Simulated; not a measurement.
**Molecular dynamics of BH3O**

The input (input.yaml):

```yaml
crystal:
  periodic: [false, false, false]
  atoms:
    - { symbol: B, position_ang: [0.072683, 0.082882, -0.462485] }
    - { symbol: O, position_ang: [0.621261, 0.163553, 0.986414] }
    - { symbol: H, position_ang: [0.281016, -0.293337, 1.824352] }
    - { symbol: H, position_ang: [1.469193, -0.117609, 0.437971] }
    - { symbol: H, position_ang: [-1.146652, -0.11689, -0.389652] }
basis:
  gaussian: { orbitals: def2-SVP }
hamiltonian:
  xc: pbe
  dispersion: d4
md:
  timestep: 0.5
  n_steps: 200
  ensemble: nve
  temperature: 300.0
  initial_velocities: maxwell_boltzmann
  seed: 10247
```

Run as:

```bash
$ dft run input.yaml --threads 1 --pin off --max-ram 2048MiB --backend cpu --events-out ev --progress --plain --runs-dir out
```

It starts at the highest image of a converged band. Of that band: Neighbouring images differ by up to 1.5 eV, so the band resolves the path poorly. A vibrational analysis at the climbing image gives one clearly imaginary mode, 1049i cm⁻¹: a first-order saddle point.

Output, in part (step lines, the closing report, with atoms numbered from 0):

```
md step     0: t =     0.00 fs  T =   300.0 K  F+E_penalty+E_count = -2762.37057394 eV  E_kin = 0.116334 eV  conserved = -2762.25423994 eV  (26 SCF iters)
md step     1: t =     0.50 fs  T =   296.9 K  F+E_penalty+E_count = -2762.36936181 eV  E_kin = 0.115133 eV  conserved = -2762.25422842 eV  (27 SCF iters)
md step     2: t =     1.00 fs  T =   288.5 K  F+E_penalty+E_count = -2762.36606425 eV  E_kin = 0.111867 eV  conserved = -2762.25419766 eV  (27 SCF iters)
md step     3: t =     1.50 fs  T =   275.9 K  F+E_penalty+E_count = -2762.36116241 eV  E_kin = 0.107008 eV  conserved = -2762.25415475 eV  (27 SCF iters)
md step     4: t =     2.00 fs  T =   261.0 K  F+E_penalty+E_count = -2762.35532832 eV  E_kin = 0.101218 eV  conserved = -2762.25410995 eV  (27 SCF iters)
md step     5: t =     2.50 fs  T =   245.5 K  F+E_penalty+E_count = -2762.34926658 eV  E_kin = 0.095193 eV  conserved = -2762.25407338 eV  (27 SCF iters)
md step     6: t =     3.00 fs  T =   230.8 K  F+E_penalty+E_count = -2762.34355620 eV  E_kin = 0.089504 eV  conserved = -2762.25405213 eV  (27 SCF iters)
md step     7: t =     3.50 fs  T =   217.9 K  F+E_penalty+E_count = -2762.33854153 eV  E_kin = 0.084494 eV  conserved = -2762.25404783 eV  (27 SCF iters)
[... lines left out ...]
Total energy: -2762.38637485 eV, -101.5158268630 hartree
Atom 0 at     0.013277     0.118963    -0.587512 Å, force    -0.066744     0.198311     0.734000 eV/Å
Atom 1 at     0.652791     0.095385     1.001781 Å, force     0.468342     0.107701    -0.019817 eV/Å
Atom 2 at     0.289413    -0.198319     1.869286 Å, force    -0.421070     0.011796     0.137271 eV/Å
Atom 3 at     1.591520     0.305777     1.168182 Å, force     0.117638    -0.105605    -0.418132 eV/Å
Atom 4 at    -1.140735     0.059725    -0.067879 Å, force    -0.098166    -0.212202    -0.433322 eV/Å
Dipole moment:     0.251514    -0.076398     1.170385 e Å
```

The steps, from the saved trajectory:

```csv
time (fs),T (K),potential energy less start (eV),conserved less start (meV/atom)
0.0,300,0.000,0.00
3.0,231,0.027,0.04
6.0,175,0.049,0.03
9.0,172,0.050,0.05
12.0,301,0.000,0.02
15.0,427,-0.049,0.01
18.0,471,-0.066,0.03
21.0,499,-0.077,0.01
24.0,470,-0.066,0.03
27.0,453,-0.059,0.01
30.0,366,-0.025,0.02
33.0,260,0.016,0.04
36.0,235,0.025,0.03
39.0,269,0.012,0.04
42.0,396,-0.037,0.02
45.0,518,-0.085,0.02
48.0,545,-0.095,0.01
51.0,481,-0.070,0.02
54.0,394,-0.036,0.03
57.0,314,-0.005,0.03
60.0,236,0.025,0.02
63.0,130,0.066,0.03
66.0,53,0.096,0.04
69.0,83,0.084,0.05
72.0,264,0.014,0.03
75.0,465,-0.064,0.00
78.0,511,-0.082,0.01
81.0,450,-0.058,0.02
84.0,414,-0.044,0.04
87.0,436,-0.053,0.00
90.0,347,-0.018,0.03
93.0,261,0.015,0.04
96.0,266,0.013,0.02
99.0,317,-0.007,0.03
```

All steps were run. The conserved energy stayed within 0.057 meV per atom of its start (net change 0.02 meV per atom), so the integration is sound. A run of 0.1 ps of so small a system gives no equilibrium averages. The orbitals stay closed-shell, which can raise the energy where a bond breaks towards radicals; this wasn't checked here.

Between its relaxed ends the band would form O2–H4 and break B1–H4. These pairs go: O2–H4 1.05 → 0.98 Å, B1–H4 1.67 → 2.37 Å. In the last frame they stand as after the step (other bonds may differ from the relaxed reactants and products). It ends as one piece, BH3O. Pairs count as bonded within 1.25 times the sum of covalent radii (0.12 Å more for H–H).

Last frame:

```xyz
5
Properties=species:S:1:pos:R:3
B 0.013 0.119 -0.588
O 0.653 0.095 1.002
H 0.289 -0.198 1.869
H 1.591 0.306 1.168
H -1.141 0.060 -0.068
```

The run took 100 s on 1 thread of Arm Neoverse V2, with other jobs on the host, peak memory 0.079 GiB.
